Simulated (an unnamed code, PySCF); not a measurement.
Isomers of C4H8. All species are isolated molecules in the gas phase. One relaxed conformer stands for each flexible species; it need not be the lowest. Strings in code marks are SMILES.

Quantity: electronic energy of isomers of C4H8 relative to `C=C(C)C`, in kcal/mol.

Level 1: frozen-core CCSD(T)/cc-pVTZ // CAM-B3LYP-D3(BJ)/def2-TZVP (unnamed code)
Level 2: CAM-B3LYP-D3(BJ)/def2-TZVP (PySCF)
Level 3: PBE-D3(BJ)/def2-TZVP // CAM-B3LYP-D3(BJ)/def2-TZVP (PySCF)
Level 4: TPSSh-D3(BJ)/def2-TZVP // CAM-B3LYP-D3(BJ)/def2-TZVP (PySCF)

| species | level 1 | level 2 | level 3 | level 4 |
|---|---|---|---|---|
| `C1CCC1` | 8.61 | 9.71 | 7.80 | 7.66 |
| `CC1CC1` | 9.13 | 9.03 | 7.36 | 7.10 |
| `C/C=C/C` | 1.12 | 0.88 | 0.69 | 0.64 |
| `C/C=C\C` | 2.23 | 1.99 | 1.64 | 1.57 |
| `C=CCC` (C–C–C–C torsion 120°) | 3.49 | 3.78 | 4.11 | 3.71 |
